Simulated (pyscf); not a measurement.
Structures and frequencies: ωB97X-D3(BJ)/def2-SVP in PySCF.

### Question
For the elementary gas-phase step HN=Si(NH₂)–NH₂ + hydrogen (H₂) → H₂N–SiH(NH₂)–NH₂ (singlet surface; H–H broken, H–N, H–Si formed), what barrier and reaction energy does PBE0-D3(BJ)/def2-TZVP give, measured from the separated reactants?

### Answer
ΔE‡ = 14.3 kcal/mol, ΔE = -53.1 kcal/mol. ωB97M-D3(BJ)/def2-TZVP gives 17.8 kcal/mol and -51.4 kcal/mol. Zero-point energy shifts the barrier by +2.6 kcal/mol. It is an addition across a multiple bond or ene-type step, with an imaginary mode of 1115i cm⁻¹. At the saddle there is also a short H–Si contact that neither side keeps. This is the saddle that the search found; another between the same sides may lie lower.
